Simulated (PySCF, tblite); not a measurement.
**A complex of aluminium trifluoride and cyanide**

A gas-phase complex of aluminium trifluoride and cyanide; charge -1, singlet. The structure comes from a short search (6 tight-binding starts) and was relaxed by PBE0-D3(BJ)/def2-SVPD; another way of binding may lie lower. Frequencies by PBE0-D3(BJ)/def2-SVPD show no clear imaginary mode.

Parts: 1 = aluminium trifluoride ([F][Al]([F])[F]), atoms 1–4; 2 = cyanide ([C-]#N), atoms 5–6, charge -1.

```xyz
6

F    -1.334   -0.318   -0.703
Al    0.123    0.291   -0.067
F    -0.162    1.140    1.381
F     1.248   -0.962    0.179
C     1.302    2.229   -2.098
N     0.845    1.485   -1.314
```
Atoms count from 1 in this order.

```tsv
contact	kind (by geometry)	distance (Å)	angle (°)
Al2···N6	bond	1.872	-
```

The parts are joined by the bond Al2–N6, so these are energies of forming such bonds; deforming the relaxed parts to their shape in the adduct costs 21.9 kcal/mol, which the interaction energies leave out.

Interaction energies are complex less parts, with the parts frozen as they stand in it; counterpoise-corrected, in kcal/mol (PySCF). The CCSD(T) estimate is Hartree-Fock/aug-cc-pVQZ, plus the MP2 correlation part extrapolated as X⁻³ from aug-cc-pVTZ and aug-cc-pVQZ, plus CCSD(T) less MP2 in aug-cc-pVDZ; noble-gas cores are frozen. It isn't the exact limit.

```
                   level  interaction  superposition error removed
Hartree-Fock/aug-cc-pVQZ      -106.28                            -
 wB97M-D3(BJ)/def2-TZVPD      -100.28                        -1.14
  PBE0-D3(BJ)/def2-TZVPD      -102.51                        -1.10
         MP2/aug-cc-pVQZ       -99.30                        -0.79
```

What does CCSD(T) at its estimated basis limit give, and which of these levels comes nearest?

-101.26 kcal/mol. wB97M-D3(BJ)/def2-TZVPD is nearest, off by +0.99; the errors are Hartree-Fock/aug-cc-pVQZ -5.02, wB97M-D3(BJ)/def2-TZVPD +0.99, PBE0-D3(BJ)/def2-TZVPD -1.24, MP2/aug-cc-pVQZ +1.96.

What holds them together? Decompose the wB97M-D3(BJ)/def2-TZVPD energy: frozen parts, their antisymmetrised product, then relaxation.

electrostatic -119.8, Pauli repulsion +73.5, orbital relaxation -53.7, dispersion correction -1.4 kcal/mol, which sum to the value before the counterpoise correction; the Pauli term holds the exchange-correlation of the frozen density too. Of the attraction, 69 % is electrostatic, 31 % is orbital relaxation, 1 % is dispersion correction.

The parts were also relaxed and run alone, at the levels used for the complex: shieldings by PBE0/aug-pcSseg-2; core levels by delta-SCF with SCAN, aug-pcX-2 on the ionised atom and aug-pcseg-1 elsewhere, spin-free X2C (2p3/2 is the spin-free 2p value less a third of a first-order spin-orbit splitting).

Values alone: shielding of Al2 (ppm): 507.2; shielding of N6 (ppm): -45.0; F1 1s core level (eV): 692.96; Al2 2p3/2 core level (eV): 83.81; N6 1s core level (eV): 397.52.

How do these values change when the complex forms?


| property | alone | in the complex | change |
| --- | --- | --- | --- |
| shielding of Al2 (ppm) | 507.2 | 524.5 | +17.3 |
| shielding of N6 (ppm) | -45.0 | 22.3 | +67.3 |
| F1 1s core level (eV) | 692.96 | 686.88 | -6.08 |
| Al2 2p3/2 core level (eV) | 83.81 | 76.83 | -6.98 |
| N6 1s core level (eV) | 397.52 | 401.08 | +3.56 |

The core-hole state of N6 is spin-contaminated (⟨S²⟩ 0.80 against 0.75 for a pure doublet), so that value and differences from it are less sure.

What are the binding energy from relaxed parts (wB97M-D3(BJ)/def2-TZVPD), and ΔH and ΔG of association at 298.15 K and 1 atm?

-78.34 kcal/mol, -76.82 with zero-point energy; ΔH -77.3 and ΔG -67.5 kcal/mol, from harmonic vibrations by PBE0-D3(BJ)/def2-SVPD with low modes damped.
